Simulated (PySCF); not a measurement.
Molecule: SMILES [AlH2][Cl], AlClH$_{2}$.

Mapped SMILES: `[AlH2:1][Cl:2]`. Each H is labelled by its parent atom.

Spin–spin couplings on one PBE0-D3(BJ)/def2-SVP geometry, PySCF, gas phase, non-relativistic, equivalent pairs averaged; isotopes ²⁷Al, ¹H; functional B3LYP.

Question: How do the couplings (Hz) change with the basis set? Times are CPU seconds on shared hosts with different chips, so compare them loosely. Far from the basis limit: pcJ-0, 6-31G*, def2-TZVP, cc-pVTZ.

Answer: 
| basis set | functions | ¹J(Al1,H(Al1)) | ²J(H(Al1),H(Al1)) | core-s |
| --- | --- | --- | --- | --- |
| pcJ-0 | 40 | 372.5 | 63.9 | 0.62 |
| 6-31G* | 40 | 299.6 | 57.2 | 1.1 |
| pcJ-1 | 82 | 389.4 | 67.2 | 2.4 |
| def2-TZVP | 86 | 298.6 | 55.3 | 2.3 |
| cc-pVTZ | 96 | 290.1 | 54.6 | 2.6 |
| pcJ-2 | 156 | 395.0 | 68.8 | 2.7 |
| aug-cc-pVTZ-J | 176 | 391.3 | 69.9 | 5.8 |

The Fermi-contact term samples the wavefunction at the nucleus, which is why sets with added tight s functions (names with J) are made for couplings.

Hardware for the timed runs behind this: one thread of AMD EPYC 9R45 or Arm Neoverse V1 (where recorded). Some machines were shared with other jobs.
